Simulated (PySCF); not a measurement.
**AlH2ClF− (SMILES [F][AlH2-][Cl]) at r2SCAN/STO-6G**

Aim: the vertical ionisation energy of AlH2ClF− at r2SCAN/STO-6G, from 2 runs. 

Program for the calculation: PySCF 2.14.0.

5 further runs of the same task are left out: 5 set aside as unsound or not needed.

## Step 1: Starting point

AlH2ClF−: 5 atoms, total charge -1, spin state singlet. As SMILES, `[F][AlH2-][Cl]`. The shape comes from GFN2-xTB, which is rough for such elements, and wasn't checked as a minimum.

Bond lengths: F1–Al2 1.693 Å, Al2–Cl3 2.112 Å, Al2–H4 1.585 Å, Al2–H5 1.585 Å. Angles: F1–Al2–Cl3 110.6°, F1–Al2–H4 109.3°, F1–Al2–H5 109.3°, Cl3–Al2–H4 107.1°, Cl3–Al2–H5 107.2°, H4–Al2–H5 113.5°.

## Step 2: A single-point energy at r2SCAN/STO-6G

File mol.xyz:

```xyz
5
AlClFH2
F     -1.193270     0.114160     1.228710
Al    -0.086940     0.062310    -0.052380
Cl     1.653880    -0.992940     0.511330
H     -0.732650    -0.721820    -1.269020
H      0.358980     1.538300    -0.418630
```

File calc.py:

```python
from pyscf import gto, dft

mol = gto.M(
    atom='mol.xyz',
    verbose=3,
    basis='sto-6g',
    spin=0,
    charge=-1,
    max_memory=1860,
)

calc0 = dft.RKS(mol, xc='r2scan')
calc0.grids.level = 5
calc0.conv_tol = 1e-10
calc0.kernel()
if not calc0.converged:
    calc0 = calc0.newton().run(calc0.mo_coeff, calc0.mo_occ)

etot = calc0.e_tot
print(f'total energy: {etot:.8f} hartree')
```

The run is started by

```
$ OMP_NUM_THREADS=1 python calc.py
```

Standard output:

```text
converged SCF energy = -800.632664347365
total energy: -800.63266435 hartree
```

Wall time 5.4 s (1 thread of Arm Neoverse V2, shared host); peak memory 0.23 GiB.

## Step 3: Doublet neutral AlH2ClF, same level

File calc.py:

```python
from pyscf import gto, dft

mol = gto.Mole()
mol.atom = '''
F     -2.254953     0.215731     2.321925
Al    -0.164293     0.117749    -0.098984
Cl     3.125380    -1.876385     0.966274
H     -1.384508    -1.364042    -2.398100
H      0.678374     2.906966    -0.791096
'''
mol.unit = 'bohr'
mol.basis = 'sto-6g'
mol.max_memory = 1860
mol.verbose = 3
mol.spin = 1
mol.build()

mf = dft.UKS(mol, xc='r2scan')
mf.grids.level = 5
mf.conv_tol = 1e-10
mf.kernel()
if not mf.converged:
    mf = mf.newton().run(mf.mo_coeff, mf.mo_occ)

e_tot = mf.e_tot
print('E(%s) = %.9f' % ('R2SCAN', e_tot))
```

The run is started by

```
$ OMP_NUM_THREADS=1 python calc.py
```

Standard output:

```text
converged SCF energy = -800.615611790729  <S^2> = 0.75662128  2S+1 = 2.0066104
E(R2SCAN) = -800.615611791
```

It took 18 s on 1 thread of Arm Neoverse V2, shared host; peak memory 0.24 GiB.

## Step 4: Outcome

Level: r2SCAN/STO-6G.

| quantity | value |
| --- | --- |
| singlet AlH2ClF−: total energy | -800.63266 Eh |
| singlet AlH2ClF−: HOMO energy | 4.38 eV |
| singlet AlH2ClF−: LUMO energy | 14.30 eV |
| singlet AlH2ClF−: HOMO–LUMO gap (to an unbound level, set by the basis) | 9.92 eV |
| doublet neutral AlH2ClF: total energy | -800.61561 Eh |
| doublet neutral AlH2ClF: dipole moment | 2.72 D |
| doublet neutral AlH2ClF: HOMO energy (highest over α and β) | -5.24 eV |
| doublet neutral AlH2ClF: LUMO energy (lowest over α and β) | -4.47 eV |
| doublet neutral AlH2ClF: ⟨S²⟩ | 0.757 |
| vertical detachment energy (to the doublet neutral) | 0.464 eV |

What this shows: The vertical ionisation energy comes to 0.46 eV (10.7 kcal/mol). −ε(HOMO) before ionisation, -4.38 eV, is 4.85 eV below this ionisation energy. In a minimal basis such a difference can be off by several eV, whatever the method. 
